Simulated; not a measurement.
hcp Co, treated with PBE (PAW).

Run with plane-wave cutoff 500 eV, 22×14×1 k mesh (along the axes of the cell as run), Fermi–Dirac smearing 0.1 eV, scalar-relativistic PAW data made under PBE.

### Question
Predict the surface energy of the (10-10) face and work function of the (10-10) face.

### Answer

- surface energy of the (10-10) face: 2.89 J/m²
- work function of the (10-10) face: 4.16 eV

The slab of 12 atoms is relaxed and unreconstructed.

Computed values are for the static lattice.
